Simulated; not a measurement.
Input file:

```yaml
crystal:
  periodic: [false, false, false]
  atoms:
    - {symbol: B, position_ang: [0.000000, -0.193343, 0.758138]}
    - {symbol: F, position_ang: [0.000000, 0.073312, -0.515115]}
    - {symbol: H, position_ang: [0.000000, 0.691921, 1.577603]}
basis:
  gaussian: {orbitals: def2-mTZVP}
magnetization: {spin_polarized: false, initial_magnetization: 3}
correlation: {method: fic_mrcisd_q, electrons: all, active_space: {window: {electrons: 5, orbitals: 5}, states: [{multiplicity: 4, irrep: 12, weights: [1]}]}}
```

```sh
$ dft run in.yaml --threads 1 --pin off --events-out ev --progress --plain --max-ram 2393MiB
```

Q: What does the program do with this input?

A: Stopped by an error. The input was made wrong on purpose (irrep not in the group), so the run isn't a sound calculation of what was asked.
```
the irreps are read with x along [0.000, 1.000, 0.000], y along [0.000, 0.000, 1.000] and z along [1.000, 0.000, 0.000] of the geometry given
654 factors; integrals over basis functions are off by at most 2.0e-7 eV
mean field evaluation 1: about -3385.0015 eV, gradient 1.6e1 eV
mean field evaluation 2: about -3385.0047 eV, gradient 1.6e1 eV
mean field evaluation 4: about -3387.0800 eV, gradient 6.4e0 eV
mean field evaluation 8: about -3387.2963 eV, gradient 2.1e-1 eV
mean field evaluation 16: about -3385.5017 eV, gradient 8.5e-5 eV
mean field -3387.29689276 eV, -124.4808648165 hartree, gradient 4.3e-6 eV, S^2 3.750000; 2 other end points of the search recorded, 0 dependent functions left out
reference -3387.29689276 eV, -124.4808648165 hartree; 9, 6 occupied and 32, 35 virtual orbitals, 654 factors
Error: the irrep 12 is not accepted for these orbitals, which take A', A'', or 1 to 2
```

The run behind this (3 atoms in its input) lasted 0.39 s of wall time on one thread of Arm Neoverse V1. The host was shared, so the time is rough. The program was a development build.
